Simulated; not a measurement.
## Worked example: the barrier

An elementary step of CH$_{4}$FNOS, closed shell (CH₃NOS ([NH2][C]([O])[SH]) + HF → CH₃NOS ([NH][C]([OH])[SH]) + HF; bonds formed: H1–F7, O5–H6; bonds broken: H1–N2, H6–F7). “Start” is the structure reached by relaxing down from the saddle towards the reactants; PBE0-D4/def2-TZVP structures. The saddle:

```tsv
atom	x (Å)	y (Å)	z (Å)
H1	-1.1829	0.4202	0.9749
N2	-0.1416	0.9142	0.5494
C3	0.3951	0.0391	-0.2357
S4	1.9050	0.3289	-1.0664
O5	-0.1833	-1.0999	-0.4326
H6	-1.0601	-1.0630	0.1526
F7	-1.9669	-0.4681	1.0366
H8	0.3201	1.7969	0.6933
H9	1.9145	-0.8684	-1.6723
```

Program: an electronic-structure code. Basis: def2-TZVPP and def2-QZVPP. Cores are frozen in the correlated methods.

Energies in eV:

| quantity | saddle | start |
| --- | --- | --- |
| Hartree–Fock, triple zeta (X = 3) | -18139.01491 | -18140.14061 |
| Hartree–Fock, quadruple zeta (X = 4) | -18139.64489 | -18140.77432 |
| MP2 correlation, X = 3 | -28.98507 | -28.56870 |
| MP2 correlation, X = 4 | -31.34132 | -30.92286 |
| CCSD(T) correlation, X = 3 | -30.78180 | -30.38309 |

Q: Work out the barrier at the basis limit: extrapolate Hartree–Fock as E(X) = E∞ + A exp(−7.88 √X) and the MP2 correlation as E(X) = E∞ + B X^−2.97 (the exponents that Neese and Valeev fitted for def2-TZVPP and QZVPP), then add CCSD(T) − MP2 in triple zeta.

A: Each step is linear, so take the differences first (saddle − start): Hartree–Fock 1.12570 (X = 3) and 1.12943 (X = 4); MP2 correlation -0.41637 and -0.41846; CCSD(T) correlation -0.39871.
Two points give E∞ = E(4) + w [E(4) − E(3)], with w = 1/(exp(7.88 (2 − √3)) − 1) = 0.1377 for Hartree–Fock and w = 1/((4/3)^2.97 − 1) = 0.7407 for the correlation.
Hartree–Fock: 1.12943 + 0.1377 × 0.00373 = 1.1299 eV.
MP2 correlation: -0.41846 + 0.7407 × (-0.00209) = -0.4200 eV.
CCSD(T) − MP2: -0.39871 − (-0.41637) = 0.0177 eV.
Sum: 1.1299 + (-0.4200) + 0.0177 = 0.7276 eV, or 16.78 kcal/mol. Plain CCSD(T) in triple zeta gives 0.7270 eV, so the larger basis shifts the result by 0.0006 eV.

T1 diagnostic: at most 0.015.

Labels in which every atom is bracketed show which atoms are joined, not bond orders.

For scale, one of the runs: CCSD(T)/def2-TZVPP, 222 basis functions, launched by `dft run in.yaml --threads 4 --pin off --events-out ev --progress --plain --max-ram 9574MiB`. Time: 2.1 min of wall clock on 4 CPU threads of an Arm Neoverse V1; the host was shared. Peak host memory: 3.7 GiB.
